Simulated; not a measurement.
Ideal-gas functions of AlH5OSi (`[OH][AlH][SiH3]`) at 600 K and 1 bar, from a frequency run at PBE0-D4/def2-TZVP.

Molar mass 76.11 g/mol, point group C1 (symmetry number 1), electronic degeneracy 1, moments of inertia 26.973, 170.881, 192.077 u Å². Harmonic wavenumbers (cm⁻¹, unscaled): 25, 145, 316, 373, 437, 452, 509, 586, 701, 838, 879, 937, 938, 1901, 2194, 2200, 2219, 3949.

Use S(trans) = R[1.5 ln M + 2.5 ln T − 1.1517]; rotational temperatures θ = 24.2544 K / I; S(rot) = R[ln(√π/σ · √(T³/θAθBθC)) + 1.5]; for each mode x = 1.438777 ν̃/T, S = R[x/(eˣ − 1) − ln(1 − e⁻ˣ)] and H = RT x/(eˣ − 1); 1 cm⁻¹ = 0.0119627 kJ/mol; R = 8.31446 J/(mol·K).

Task: By hand: the entropy, in J/(mol·K).

Result: Translation 177.4. Rotation: θ = 0.8992, 0.1419, 0.1263 K, giving 114.2. Vibration, mode by mode: 31.71, 17.14, 10.82, 9.51, 8.30, 8.04, 7.15, 6.14, 4.91, 3.78, 3.50, 3.14, 3.13, 0.49, 0.27, 0.27, 0.26, 0.01, in all 118.6. Electronic 0.0. Sum 410.2 J/(mol·K).

Task: By hand: H − E and G − E in kJ/mol, counted from the electronic energy.

Result: Zero-point energy ½ × 19599 × 0.0119627 = 117.2; thermal vibration 34.1; translation, rotation and pV give 4 RT = 20.0. H − E = 171.3 kJ/mol, and G − E = 171.3 − 600 × 410.2/1000 = -74.8 kJ/mol.

Vibration gives 29 % of the entropy, 48.9 J/(mol·K) of it from the modes under 150 cm⁻¹: soft modes count most, and the harmonic formula is weakest for them. The sum counts one conformer and one mirror image; others add a mixing term.

Wall times of runs on this molecule (8 atoms): PBE0-D4/def2-TZVP relaxation, 18 s; PBE0-D4/def2-TZVP vibrational analysis, 72 s. They ran on 2 threads of Arm Neoverse V1. The hosts were shared, so the times are rough. The program was a development build.
